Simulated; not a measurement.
Reaction: HCl (chlorane, SMILES Cl) → HCl+ (parent SMILES Cl, doublet) + e-
Each species at its own B3LYP-D3(BJ)/def2-TZVP minimum.

Total energies in hartree. Radicals and triplets start from unrestricted determinants; spin-orbit coupling is neglected. Correlated methods leave the cores frozen. No relativity.

```csv
species,HF/cc-pV(T+d)Z,CCSD(T)/cc-pV(T+d)Z,HF/cc-pV(Q+d)Z,CCSD(T)/cc-pV(Q+d)Z,CCSD(T)/cc-pV(5+d)Z,CCSDT(Q)/cc-pV(5+d)Z
1: HCl (SMILES Cl),-460.10776,-460.33979,-460.11172,-460.36384,-460.37092,-460.37184
"2: HCl+ (parent SMILES Cl, doublet)",-459.68467,-459.87780,-459.68871,-459.89647,-459.90196,-459.90294
```

### Question
Work out the adiabatic ionisation energy (0 K, harmonic B3LYP-D3(BJ) zero-point energies) in eV: take Hartree-Fock from cc-pV(Q+d)Z, extrapolate the CCSD(T) correlation energy as X^-3 (X = 3, 4), and add CCSDT(Q) - CCSD(T) in cc-pV(5+d)Z. The further terms named in the bracket sum to -0.00074 hartree. 1 hartree = 27.211 eV.

### Answer

Species 1: correlation (64·(-0.25212) - 27·(-0.23203))/37 = -0.26678; step -0.00092; E1 = -460.11172 + (-0.26678) + (-0.00092) = -460.37942
Species 2: correlation (64·(-0.20776) - 27·(-0.19313))/37 = -0.21844; step -0.00098; E2 = -459.68871 + (-0.21844) + (-0.00098) = -459.90813
-1·E1 +1·E2 -0.00074 = 0.47055 hartree = 12.80 eV. Measured: 12.74 eV (CCCBDB table in ASE). The composite differs from it by +0.06 eV; core, relativistic and spin-orbit terms are not in it.
